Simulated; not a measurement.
# B2H6Si: rigid scan of one bond length

How does the energy of B2H6Si change as one bond is stretched? Wanted for B2H6Si: a rigid scan of one bond length. SMILES: BB[SiH3].

Program: an electronic-structure code through its Python package. Level of theory: r2SCAN0/cc-pVDZ. These are calculated values, not measurements.

### Step 1. The structure

Bond lengths: B1–B2 1.601 Å, B2–Si3 1.923 Å, B1–H4 1.122 Å, B1–H5 1.239 Å, B2–H6 1.198 Å, Si3–H7 1.459 Å, Si3–H8 1.540 Å, Si3–H9 1.485 Å. Angles: B1–B2–Si3 118.1°, B1–B2–H6 120.8°, Si3–B2–H6 121.1°, B2–B1–H4 122.4°, B2–B1–H5 120.3°, H4–B1–H5 117.3°, B2–Si3–H7 110.8°, B2–Si3–H8 108.1°, B2–Si3–H9 110.4°, H7–Si3–H8 106.9°, H7–Si3–H9 112.5°, H8–Si3–H9 107.9°.

No structure file is read: the coordinates are typed or built in the script.

### Step 2. The code

scan.py

```python
# -*- coding: utf-8 -*-
"""Potential curve of B2H6Si along one bond."""

import dft
import numpy as np


def main():
    geometry_ang = [
        ("B", [-1.1937, 0.8115, -0.8505]),
        ("B", [0.2342, 0.7201, -0.132]),
        ("Si", [0.7436, -0.9554, 0.6616]),
        ("H", [-1.9001, -0.0593, -0.8987]),
        ("H", [-1.5647, 1.8736, -1.37]),
        ("H", [0.9668, 1.6674, -0.1017]),
        ("H", [0.8168, -2.0066, -0.3479]),
        ("H", [2.1598, -0.797, 1.2457]),
        ("H", [-0.1742, -1.3006, 1.7763]),
    ]
    mol = dft.Crystal.molecule()
    for symbol, xyz in geometry_ang:
        mol = mol.atom(symbol, xyz)

    symbols = [site.symbol for site in mol.cartesian_sites]
    start = np.array([site.position_ang for site in mol.cartesian_sites])
    axis = (start[7] - start[2]) / np.linalg.norm(start[7] - start[2])
    moving = [7]
    lengths, energies = [1.355, 1.417, 1.478, 1.54, 1.602, 1.663, 1.725, 1.817], []
    for length in lengths:
        xyz = start.copy()
        xyz[moving] += (length - np.linalg.norm(start[7] - start[2])) * axis
        point = dft.Crystal.molecule()
        for symbol, place in zip(symbols, xyz):
            point = point.atom(symbol, place.tolist())
        model = point.calculation().basis(gaussian="cc-pVDZ").functional("r2scan0")
        report = model.run(threads=1, backend="cpu").report
        energies.append(report["free_energy_ev"])
        print(f"r = {length:6.3f} A  E = {energies[-1]:.5f} eV  <S^2> = {abs(report['mean_field']['state']['spin_squared']):.3f}")

    # quartic fit about the minimum
    fit = np.polynomial.Polynomial.fit(lengths, np.array(energies) - min(energies), 4).convert()
    roots = [r.real for r in fit.deriv().roots() if abs(r.imag) < 1e-9 and fit.deriv(2)(r.real) > 0]
    r_e = min(roots, key=lambda r: abs(r - lengths[int(np.argmin(energies))]))
    print(f"minimum of the fit at {r_e:.4f} A, force constant {fit.deriv(2)(r_e):.2f} eV/A^2")


if __name__ == "__main__":
    main()
```

### Step 3. Launch

Run with:

```sh
python scan.py
```

The log of the run:

```text
r =  1.355 A  E = -9322.35547 eV  <S^2> = 0.000
r =  1.417 A  E = -9322.51465 eV  <S^2> = 0.000
r =  1.478 A  E = -9322.57861 eV  <S^2> = 0.000
r =  1.540 A  E = -9322.57053 eV  <S^2> = 0.000
r =  1.602 A  E = -9322.50578 eV  <S^2> = 0.000
r =  1.663 A  E = -9322.40009 eV  <S^2> = 0.000
r =  1.725 A  E = -9322.26077 eV  <S^2> = 0.000
r =  1.817 A  E = -9322.01288 eV  <S^2> = 0.000
minimum of the fit at 1.5007 A, force constant 17.49 eV/A^2
```

It took 31 s on 1 thread of Intel Xeon Platinum 8259CL at 2.50GHz (Skylake/Cascade Lake), shared host; peak memory 0.23 GiB.

### Step 4. Run by run

The 8 runs, in the order started:

```
run  distance (Å)  energy from run 3 (eV)  SCF cycles  CPU time (s)
  1          1.35                  0.2231          15             3
  2          1.42                  0.0640          15           3.4
  3          1.48                  0.0000          15           3.3
  4          1.54                  0.0081          15           4.9
  5          1.60                  0.0728          15           4.7
  6          1.66                  0.1785          15           4.6
  7          1.73                  0.3178          15           3.2
  8          1.82                  0.5657          15             3
```

### Step 5. Outcome

```
                        quantity     value
bond length at the fit's minimum  1.5007 Å
                   runs compared         8
                 range of energy  0.566 eV
      lowest point, distance (Å)      1.48
```

What this shows: The lowest point, at 1.48, lies inside the range. The ends stand 0.223 and 0.566 eV above it. The distance scanned is the script's pair 2, 7. Notes:
- The rest of the molecule is held rigid at a force-field or estimated start geometry, and the basis set is modest; single-reference methods fail as a bond breaks.
- The orbitals are restricted, so S² is zero by construction.
